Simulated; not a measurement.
Species: CHN (charge 0, triplet). 
Geometry from a B3LYP-D3(BJ)/def2-TZVP optimisation:
```xyz
3

C      0.6912    -0.0186    -0.2910
N     -0.4197     0.0623     0.2877
H     -1.2095    -0.3247    -0.2675
```
Charge 0, spin multiplicity 3.

Basis-set convergence of Hartree-Fock and MP2 correlation energies (hartree) with the program. Conventions: valence correlation only, UHF/UKS for unpaired electrons, spin-orbit terms neglected. No relativistic terms.

```csv
basis,functions,E(HF),"E(corr, MP2)"
def2-SVPD,48,-92.65758,-0.22855
def2-TZVPPD,91,-92.76128,-0.27462
def2-QZVPPD,159,(withheld),(withheld)
```

Problem. Complete the blanks.

Solution. 
- def2-QZVPPD, E(HF): -92.76495
- def2-QZVPPD, E(corr, MP2): -0.29394
